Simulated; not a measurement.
Input (CCSD(T)/aug-cc-pVDZ):

Input:
```yaml
crystal:
  periodic: [false, false, false]
  atoms:
    - {symbol: N, position_ang: [0.67821943, 0.21322225, 0.19325834]}
    - {symbol: C, position_ang: [-0.46105180, -0.14494793, -0.13137652]}
    - {symbol: H, position_ang: [-0.64365366, -1.11460559, -0.61374944]}
    - {symbol: H, position_ang: [-1.33757157, 0.49173741, 0.04920014]}
basis:
  gaussian:
    orbitals: aug-cc-pVDZ
magnetization: {spin_polarized: true, initial_magnetization: 1}
correlation: {method: ccsd_t, electrons: outside_noble_gas}
output: {forces: true}
```

End of the output:

```
integrals: 0.06 GiB planned
636 factors; integrals over basis functions are off by at most 9.3e-4 eV
mean field: 0.12 GiB planned
mean field evaluation 1: about -2540.6623 eV, gradient 1.6e1 eV
mean field evaluation 2: about -2540.6642 eV, gradient 1.6e1 eV
mean field evaluation 4: about -2542.5885 eV, gradient 3.0e0 eV
mean field evaluation 8: about -2542.7546 eV, gradient 5.3e-1 eV
mean field evaluation 16: about -2542.7989 eV, gradient 2.7e-6 eV
mean field evaluation 32: about -2539.0034 eV, gradient 1.1e-1 eV
mean field -2542.79892727 eV, -93.4461370062 hartree, gradient 2.7e-6 eV, S^2 0.927795; 0 other end points of the search recorded, 0 dependent functions left out
2 core orbitals not correlated
reference -2542.79892727 eV, -93.4461370062 hartree; 6, 5 occupied and 56, 57 virtual orbitals, 636 factors
densities: 0.33 GiB planned
second order -7.03115856 eV of doubles, -0.00000000 eV of singles
coupled cluster: 0.24 GiB planned
cycle   1  -7.51052871 eV  change   -4.8e-1 eV  update   8.3e-2
cycle   2  -7.84858354 eV  change   -3.4e-1 eV  update   4.0e-2
cycle   3  -7.98704315 eV  change   -1.4e-1 eV  update   2.8e-2
cycle   4  -8.01071989 eV  change   -2.4e-2 eV  update   1.3e-2
cycle   5  -8.01311097 eV  change   -2.4e-3 eV  update   3.8e-3
cycle   6  -8.01493235 eV  change   -1.8e-3 eV  update   1.6e-3
cycle   7  -8.01544443 eV  change   -5.1e-4 eV  update   7.2e-4
cycle   8  -8.01547228 eV  change   -2.8e-5 eV  update   3.5e-4
cycle   9  -8.01560496 eV  change   -1.3e-4 eV  update   1.6e-4
cycle  10  -8.01568397 eV  change   -7.9e-5 eV  update   5.4e-5
cycle  11  -8.01569794 eV  change   -1.4e-5 eV  update   1.9e-5
cycle  12  -8.01569688 eV  change    1.1e-6 eV  update   7.7e-6
cycle  13  -8.01569732 eV  change   -4.4e-7 eV  update   3.2e-6
cycle  14  -8.01569693 eV  change    3.9e-7 eV  update   1.4e-6
cycle  15  -8.01569683 eV  change    9.7e-8 eV  update   5.2e-7
coupled cluster: 0.24 GiB planned
perturbative correction -0.29224812 eV, -0.0107399203 hartree
the calculation of the forces begins
Total energy: -2551.10687222 eV, -93.7514483518 hartree
Atom 0 at     0.678219     0.213222     0.193258 Å, force     2.035056     0.639792     0.579888 eV/Å
Atom 1 at    -0.461052    -0.144948    -0.131377 Å, force    -1.686713    -0.530278    -0.480628 eV/Å
Atom 2 at    -0.643654    -1.114606    -0.613749 Å, force    -0.044746    -0.354362    -0.173279 eV/Å
Atom 3 at    -1.337572     0.491737     0.049200 Å, force    -0.303597     0.244848     0.074019 eV/Å
Dipole moment:    -0.470175    -0.147816    -0.133976 e Å
```

It need not be the lowest isomer of its formula.

The determinant is spin-contaminated: <S^2> is 0.93 against 0.75 for a pure state.
